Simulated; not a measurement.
Geometry optimisation, RKS B3LYP-D4/STO-3G.

Input:

```yaml
crystal:
  periodic: [false, false, false]
  atoms:
    - { symbol: C, position_ang: [0.548, -0.6741, -1.1609] }
    - { symbol: C, position_ang: [0.5856, -0.7632, 0.1534] }
    - { symbol: O, position_ang: [-0.0587, 0.0025, 1.1466] }
    - { symbol: C, position_ang: [-0.7861, 1.0659, 0.9192] }
    - { symbol: O, position_ang: [-1.221, 1.5197, -0.1602] }
    - { symbol: H, position_ang: [-0.101, 0.1495, -1.6559] }
    - { symbol: H, position_ang: [1.0699, -1.3028, -1.8212] }
    - { symbol: H, position_ang: [1.2316, -1.5103, 0.6203] }
    - { symbol: H, position_ang: [-1.1797, 1.4664, 1.9416] }
basis:
  gaussian: { orbitals: STO-3G }
hamiltonian:
  xc: b3lyp
  dispersion: d4
relax:
  f_tol: 0.02
  max_steps: 50
output:
  orbitals: {}
```

Launched with:

```bash
$ dft run input.yaml --threads 1 --pin off --max-ram 2048MiB --backend cpu --events-out ev --progress --plain --runs-dir out
```

Where does it end, and by what steps?

The run converged. Limits of this set-up: minimal basis. After 9 steps the energy has fallen by 0.654 eV; O5 moved furthest, 0.13 Å.

| step | energy less start (eV) | largest force component (eV/Å) | accepted |
| --- | --- | --- | --- |
| 0 | 0.0000 | 4.578 | yes |
| 1 | -0.3347 | 4.136 | yes |
| 2 | -0.5483 | 2.079 | yes |
| 3 | -0.6333 | 0.792 | yes |
| 4 | -0.6481 | 0.171 | yes |
| 5 | -0.6519 | 0.108 | yes |
| 6 | -0.6533 | 0.138 | yes |
| 7 | -0.6536 | 0.029 | yes |
| 8 | -0.6535 | 0.115 | no |
| 9 | -0.6537 | 0.008 | yes |

```xyz
9
Properties=species:S:1:pos:R:3
C 0.495 -0.596 -1.152
C 0.613 -0.770 0.174
O 0.018 -0.036 1.246
C -0.844 1.055 0.894
O -1.150 1.451 -0.248
H -0.126 0.196 -1.579
H 1.035 -1.266 -1.829
H 1.239 -1.569 0.607
H -1.191 1.489 1.870
```

Whether the end is a true minimum wasn't checked by a vibrational analysis.

The run took 14 s on 1 thread of Arm Neoverse V2, on a shared host, peak memory 0.099 GiB.
